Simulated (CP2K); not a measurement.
# CH2ClFO2 (SMILES OC(O)(F)Cl): PM3

What is the vertical singlet–triplet gap of CH2ClFO2 at PM3? 

The calculation is run with CP2K 2026.2.

4 further runs of the same task are left out: 2 that didn't finish, 2 set aside as unsound or not needed.

## (1) Starting point

The species is CH2ClFO2 (7 atoms), meant as a singlet with charge 0. SMILES: `OC(O)(F)Cl`. Geometry: relaxed at PBE0-D4/def2-TZVP. This is one conformer, not always the lowest.

Bond lengths: O1–C2 1.362 Å, C2–O3 1.361 Å, C2–F4 1.344 Å, C2–Cl5 1.788 Å, O1–H6 0.963 Å, O3–H7 0.966 Å. Angles: O1–C2–O3 114.2°, O1–C2–F4 105.3°, O1–C2–Cl5 112.0°, O3–C2–F4 110.8°, O3–C2–Cl5 106.1°, F4–C2–Cl5 108.3°, C2–O1–H6 108.2°, C2–O3–H7 107.0°.

## (2) A single-point energy at PM3

File qs.inp:

```
&force_eval
 method QUICKSTEP
 &dft
  # Quickstep
  &qs
   method PM3
   eps_default 1.0E-10
   &se
    &coulomb
     cutoff [angstrom] 50
     rc_range [angstrom] 0
    &end coulomb
    &exchange
     cutoff [angstrom] 50
     rc_range [angstrom] 0
    &end exchange
   &end se
  &end qs
  # cluster boundary conditions
  &poisson
   periodic NONE
   poisson_solver ANALYTIC
  &end poisson
  # self-consistent field
  &scf
   scf_guess ATOMIC
   eps_scf 1.0E-06
   max_scf 100
   &diagonalization
    algorithm STANDARD
   &end diagonalization
   &mixing
    method DIRECT_P_MIXING
    alpha 0.4
   &end mixing
  &end scf
  # extra output
  &print
   &moments
    periodic F
    reference COM
    max_moment 1
   &end moments
   &mo ON
    energies T
    occupation_numbers T
    ndigits 6
    &each
     qs_scf 0
    &end each
    add_last NUMERIC
   &end mo
   &hirshfeld OFF
   &end hirshfeld
  &end print
 &end dft
 # structure
 &subsys
  &cell
   abc 14.3 14.5 14.6
   periodic NONE
  &end cell
  &coord
   UNIT bohr
   O     -1.9167492     0.1332257     1.2050783
   C     -0.1001555    -0.1936969    -0.5880828
   O      2.3011195    -0.2054132     0.3346705
   F     -0.6491209    -2.4071331    -1.7045330
   Cl    -0.1904844     2.2327114    -2.9375793
   H     -1.6896041     1.7787992     1.9500084
   H      2.3608348    -1.4668054     1.6538883
  &end coord
  &topology
   &center_coordinates
   &end center_coordinates
  &end topology
 &end subsys
&end force_eval
&global
 project qs
 run_type ENERGY
 print_level MEDIUM
&end global
```

Run with:

```sh
OMP_NUM_THREADS=1 cp2k.psmp qs.inp > qs.out
```

Output:

```text
CP2K| version string:                                       CP2K version 2026.2
[...]
 GLOBAL| Method name                                                        CP2K
[...]
 GLOBAL| Run type                                                         ENERGY
[...]
                             - Atoms:                                          7
[...]
                             - Spherical basis functions:                     22
[...]
 Number of electrons:                                                         32
[...]
     1 P_Mix/Diag. 0.40E+00    0.0     0.71357511       -49.3058218617 -4.93E+01
[...]
    18 DIIS/Diag.  0.15E-06    0.0     0.00000039       -54.9412037569 -3.67E-12
  *** SCF run converged in    18 steps ***
  Core-core repulsion energy [eV]:                           2623.70354865376521
  Core Hamiltonian energy [eV]:                             -2451.27432588535521
  Two-electron integral energy [eV]:                        -3334.91081547495060
  Electronic energy [eV]:                                   -4118.72973362283028
  Total energy [eV]:                                        -1495.02618496906507
  Atomic reference energy [eV]:                              1487.94401105249335
  Heat of formation [kcal/mol]:                              -163.31882329664555
[...]
 SE_DIPOLE| Moment [Debye]         -0.29875595      -0.66903060      -1.97588038
 SE_DIPOLE| Derivative [a.u.]       0.00000000       0.00000000       0.00000000
 ENERGY| Total FORCE_EVAL ( QS ) energy [hartree]            -54.941203756855394
[...]
```

Run time: 1.4 s. Hardware: 1 thread of Intel Xeon Platinum 8259CL at 2.50GHz (Skylake/Cascade Lake), shared host; peak memory 0.19 GiB.

## (3) The triplet

File run.inp:

```
&GLOBAL
  PROJECT_NAME run
  RUN_TYPE ENERGY
  PRINT_LEVEL MEDIUM
&END

&FORCE_EVAL
  METHOD QUICKSTEP
  &DFT
    CHARGE 0
    MULTIPLICITY 3
    UKS T
    # Quickstep
    &QS
      METHOD PM3
      EPS_DEFAULT 1.0E-10
      &SE
        &COULOMB
          CUTOFF [angstrom] 50
          RC_RANGE [angstrom] 0
        &END
        &EXCHANGE
          CUTOFF [angstrom] 50
          RC_RANGE [angstrom] 0
        &END
      &END
    &END
    &POISSON
      PERIODIC NONE
      POISSON_SOLVER ANALYTIC
    &END
    &SCF
      SCF_GUESS ATOMIC
      EPS_SCF 1.0E-06
      MAX_SCF 80
      ADDED_MOS 8
      &DIAGONALIZATION
        ALGORITHM STANDARD
      &END
      &MIXING
        METHOD DIRECT_P_MIXING
        ALPHA 0.4
      &END
    &END
    # extra output
    &PRINT
      &MOMENTS
        PERIODIC F
        REFERENCE COM
        MAX_MOMENT 1
      &END
      &MO ON
        ENERGIES T
        OCCUPATION_NUMBERS T
        NDIGITS 6
        &EACH
          QS_SCF 0
        &END
        ADD_LAST NUMERIC
      &END
      &HIRSHFELD OFF
      &END
    &END
  &END
  # structure
  &SUBSYS
    &CELL
      ABC [angstrom] 14.3 14.5 14.6
      PERIODIC NONE
    &END
    &COORD
      UNIT bohr
      O     -1.9167492     0.1332257     1.2050783
      C     -0.1001555    -0.1936969    -0.5880828
      O      2.3011195    -0.2054132     0.3346705
      F     -0.6491209    -2.4071331    -1.7045330
      Cl    -0.1904844     2.2327114    -2.9375793
      H     -1.6896041     1.7787992     1.9500084
      H      2.3608348    -1.4668054     1.6538883
    &END
    &TOPOLOGY
      &CENTER_COORDINATES
      &END
    &END
  &END
&END
```

Run with:

```sh
OMP_NUM_THREADS=1 cp2k.psmp run.inp > run.out
```

Output:

```text
CP2K| version string:                                       CP2K version 2026.2
[...]
 GLOBAL| Method name                                                        CP2K
[...]
 GLOBAL| Run type                                                         ENERGY
[...]
 *** WARNING in qs_environment.F:2191 :: More ADDED_MOs requested for beta ***
 *** spin than available.                                                  ***
 *** WARNING in qs_environment.F:2210 :: More added MOs requested than     ***
 *** available. The full set of unoccupied MOs will be used. Use           ***
 *** 'ADDED_MOS -1' to always use all available MOs and to get rid of this ***
[...]
                             - Atoms:                                          7
[...]
                             - Spherical basis functions:                     22
[...]
 Number of electrons:                                                         17
[...]
     1 P_Mix/Diag. 0.40E+00    0.0     0.41982400       -49.3058218617 -4.93E+01
[...]
    42 DIIS/Diag.  0.45E-06    0.0     0.00000065       -54.8069442900 -5.27E-12
  *** SCF run converged in    42 steps ***
  Core-core repulsion energy [eV]:                           2623.70354865376521
  Core Hamiltonian energy [eV]:                             -2441.12760291667428
  Two-electron integral energy [eV]:                        -3347.89748963540069
  Electronic energy [eV]:                                   -4115.07634773437439
  Total energy [eV]:                                        -1491.37279908060941
  Atomic reference energy [eV]:                              1487.94401105249335
  Heat of formation [kcal/mol]:                               -79.06973659249076
[...]
 SE_DIPOLE| Moment [Debye]         -0.20877601      -2.80367934       0.21537102
 SE_DIPOLE| Derivative [a.u.]       0.00000000       0.00000000       0.00000000
 ENERGY| Total FORCE_EVAL ( QS ) energy [hartree]            -54.806944290019224
[...]
```

Wall time 1.2 s (1 thread of Intel Xeon Platinum 8259CL at 2.50GHz (Skylake/Cascade Lake), shared host); peak memory 0.19 GiB.

## (4) What came out

Level: PM3.

| quantity | value |
| --- | --- |
| singlet: total energy | -54.94120 Eh |
| singlet: dipole moment | 2.11 D |
| singlet: HOMO energy | -11.25 eV |
| singlet: heat of formation | -163.3 kcal/mol |
| triplet: total energy | -54.80694 Eh |
| triplet: dipole moment | 2.82 D |
| triplet: HOMO energy (highest over α and β) | -7.75 eV |
| triplet: LUMO energy (lowest over α and β) | -3.69 eV |
| triplet: heat of formation | -79.1 kcal/mol |
| vertical energy of the triplet above the singlet | 3.653 eV |

In words: At this shape the triplet lies 3.65 eV (84 kcal/mol) above the singlet.
